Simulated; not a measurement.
Rock-salt SrS, treated with BLYP (PAW).

Numerical settings: plane-wave cutoff 520 eV, 10×10×10 k mesh, Fermi–Dirac smearing 0.01 eV, scalar-relativistic PAW data made under PBE.

Pressure at four volumes; x = ln(V/28.983 Å³). One pressure is withheld.

| V (Å³/atom) | x | P (GPa) |
|---|---|---|
| 27.244 | -0.0619 | 3.16 |
| 28.983 | 0.0000 | -0.01 |
| 30.142 | 0.0392 | -1.63 |
| 30.722 | 0.0583 | ? |

Question: Pass a parabola P(x) through the three rows shown, estimate the bulk modulus and its pressure derivative near zero pressure, and predict the withheld pressure.

Answer: Slopes between the rows: (-0.01 − (3.16))/(0.0000 − (-0.0619)) = -51.21 and (-1.63 − (-0.01))/(0.0392 − (0.0000)) = -41.33 GPa. Their difference over the span 0.1011 is c = 9.88/0.1011 = 97.7 GPa, so P(x) = 3.16 + (-51.21)(x − (-0.0619)) + 97.7 (x − (-0.0619))(x − (0.0000)). At the middle row B = −dP/dx = −[-51.21 + 97.7 × 0.0619] = 45.2 GPa, and B′ = dB/dP = 2c/B = 4.3. At x = 0.0583 the parabola gives -2.31 GPa; the run gives -2.31 GPa. The Birch–Murnaghan fit to the energies at all volumes has B0 = 44.9 GPa and B′ = 4.3.
